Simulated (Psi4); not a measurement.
# CH4N (SMILES [CH2]N) at U-r2SCAN/cc-pVQZ-F12 (density fitting, sweep point 3)

Aim: the vertical electron affinity of CH4N at U-r2SCAN/cc-pVQZ-F12 (density fitting, sweep point 3), from 2 runs. 

The results are computed with Psi4 1.11.

2 further runs of the same task are left out: 1 that didn't finish, 1 set aside as unsound or not needed.

### 1 Starting point

CH4N has 6 atoms, charge 0, and is taken as a doublet. As SMILES, `[CH2]N`. The shape is that of a PBE0-D4/def2-TZVP optimisation. This is one conformer, not always the lowest.

Bond lengths: C1–N2 1.386 Å, C1–H3 1.082 Å, C1–H4 1.082 Å, N2–H5 1.008 Å, N2–H6 1.008 Å. Angles: C1–N2–H5 115.5°, C1–N2–H6 115.5°, N2–C1–H3 116.9°, N2–C1–H4 116.8°, H5–N2–H6 111.4°, H3–C1–H4 118.6°.

### 2 A single-point energy at U-r2SCAN/cc-pVQZ-F12 (density fitting, sweep point 3)

Input file job.in:

```
memory 1.6 GB

molecule molecule1 {
  0 2
  C     -0.319900    -0.571400    -0.195400
  N      0.368400     0.544400     0.254100
  H     -1.285500    -0.763000     0.252600
  H      0.275200    -1.412900    -0.523600
  H      1.200400     0.778600    -0.264400
  H     -0.196500     1.360300     0.430400
  symmetry c1
}

set {
  basis                cc-pVQZ-F12
  reference            uks
  puream               true
  scf_type             df
  dft_radial_points    99
  dft_spherical_points 590
  maxiter              150
}

energy('r2scan')
```

The run is started by

```sh
$ psi4 job.in job.out -n 1
```

job.out:

```text
[...]
  Running in c1 symmetry.
[...]
  Nuclear repulsion =   37.294117751154822
[...]
  Multiplicity = 2
[...]
  Nalpha       = 9
  Nbeta        = 8
[...]
    Number of basis functions: 310
[...]
   @DF-UKS iter   1:   -94.86670339036168   -1.93040e-01   2.72750e-03 ADIIS/DIIS
[...]
   @DF-UKS iter   8:   -95.19314644433162   -4.45563e-07   7.46251e-07 DIIS
[...]
   @S^2 Observed:                7.561637519E-01
[...]
    Orbital Energies [Eh]
    ---------------------
    Alpha Occupied:
       1A    -14.170945     2A    -10.045009     3A     -0.871307
       4A     -0.615050     5A     -0.490859     6A     -0.421006
       7A     -0.352204     8A     -0.318631     9A     -0.127383
    Alpha Virtual:
      10A      0.005827    11A      0.033504    12A      0.036058
      13A      0.054359    14A      0.075513    15A      0.080242
      16A      0.097065    17A      0.114798    18A      0.127908
      19A      0.132192    20A      0.142800    21A      0.179951
      22A      0.196867    23A      0.225469    24A      0.241206
      25A      0.261290    26A      0.279682    27A      0.280078
[...]
  @DF-UKS Final Energy:   -95.19314644433162
   => Energetics <=
    Nuclear Repulsion Energy =             37.2941177511548219
    One-Electron Energy =                -201.4159347033921108
    Two-Electron Energy =                  82.6939951665439992
    DFT Exchange-Correlation Energy =     -13.7653246586383364
    Empirical Dispersion Energy =           0.0000000000000000
    VV10 Nonlocal Energy =                  0.0000000000000000
    Total Energy =                        -95.1931464443316173
[...]
 Multipole Moments:
 ------------------------------------------------------------------------------------
     Multipole            Electronic (a.u.)      Nuclear  (a.u.)        Total (a.u.)
 ------------------------------------------------------------------------------------
 L = 1.  Multiply by 2.5417464519 to convert [e a0] to [Debye]
 Dipole X            :          0.3136844           -0.1709349            0.1427496
 Dipole Y            :          0.5468391           -0.1272378            0.4196013
 Dipole Z            :          0.1730725           -0.2373472           -0.0642747
 Magnitude           :                                                    0.4478548
[...]
```

Run time: 3.6 min. Hardware: 1 thread of Intel Xeon Platinum 8488C (Sapphire Rapids), shared host; peak memory 1.3 GiB.

### 3 The singlet anion at the same level

Input file calc.dat:

```
memory 1.6 GB

molecule {
  -1 1
  C     -0.319900    -0.571400    -0.195400
  N      0.368400     0.544400     0.254100
  H     -1.285500    -0.763000     0.252600
  H      0.275200    -1.412900    -0.523600
  H      1.200400     0.778600    -0.264400
  H     -0.196500     1.360300     0.430400
  units angstrom
  symmetry c1
}

set basis cc-pVQZ-F12
set puream true
set scf_type df
set dft_radial_points 99
set dft_spherical_points 590

result, w = energy('r2scan', return_wfn=True)
```

The run is started by

```sh
$ psi4 calc.dat calc.out -n 1
```

calc.out:

```text
[...]
  Running in c1 symmetry.
[...]
  Nuclear repulsion =   37.294117751154822
[...]
  Multiplicity = 1
[...]
  Nalpha       = 9
  Nbeta        = 9
[...]
    Number of basis functions: 310
[...]
   @DF-RKS iter   1:   -94.41686112243782    2.56802e-01   3.80296e-03 DIIS/ADIIS
[...]
   @DF-RKS iter  18:   -95.15433086463656    6.29581e-08   7.81829e-07 DIIS
[...]
    Orbital Energies [Eh]
    ---------------------
    Doubly Occupied:
       1A    -14.005357     2A     -9.868603     3A     -0.700899
       4A     -0.435217     5A     -0.326408     6A     -0.250625
       7A     -0.181852     8A     -0.133113     9A      0.071519
[...]
  @DF-RKS Final Energy:   -95.15433086463656
   => Energetics <=
    Nuclear Repulsion Energy =             37.2941177511548219
    One-Electron Energy =                -204.2116497973633216
    Two-Electron Energy =                  85.6020638476351223
    DFT Exchange-Correlation Energy =     -13.8388626660631964
    Empirical Dispersion Energy =           0.0000000000000000
    VV10 Nonlocal Energy =                  0.0000000000000000
    Total Energy =                        -95.1543308646365631
[...]
 Multipole Moments:
 ------------------------------------------------------------------------------------
     Multipole            Electronic (a.u.)      Nuclear  (a.u.)        Total (a.u.)
 ------------------------------------------------------------------------------------
 L = 1.  Multiply by 2.5417464519 to convert [e a0] to [Debye]
 Dipole X            :          0.6842464           -0.1709349            0.5133115
 Dipole Y            :          0.0962958           -0.1272378           -0.0309419
 Dipole Z            :          1.2951213           -0.2373472            1.0577741
 Magnitude           :                                                    1.1761514
[...]
```

Run time: 5.1 min. Hardware: 1 thread of Intel Xeon Platinum 8488C (Sapphire Rapids), shared host; peak memory 1.3 GiB.

### 4 Outcome

Level: U-r2SCAN/cc-pVQZ-F12 (density fitting, sweep point 3).

| quantity | value |
| --- | --- |
| doublet CH4N: total energy | -95.19315 Eh |
| doublet CH4N: dipole moment | 1.14 D |
| doublet CH4N: HOMO energy (highest over α and β) | -3.47 eV |
| doublet CH4N: LUMO energy (lowest over α and β) | -0.77 eV |
| doublet CH4N: ⟨S²⟩ | 0.756 |
| singlet anion: total energy | -95.15433 Eh |
| singlet anion: HOMO energy | 1.95 eV |
| singlet anion: LUMO energy | 2.22 eV |
| singlet anion: HOMO–LUMO gap (to an unbound level, set by the basis) | 0.27 eV |
| vertical electron affinity (to the singlet anion) | -1.056 eV |

In words: The anion lies 1.06 eV (102 kJ/mol) above the neutral: the electron isn't bound at this level, and such a value depends on the basis. The HOMO (singlet anion) lies at positive energy, 1.95 eV, as semi-local functionals often give for anions; only total energies tell whether the electron is bound.
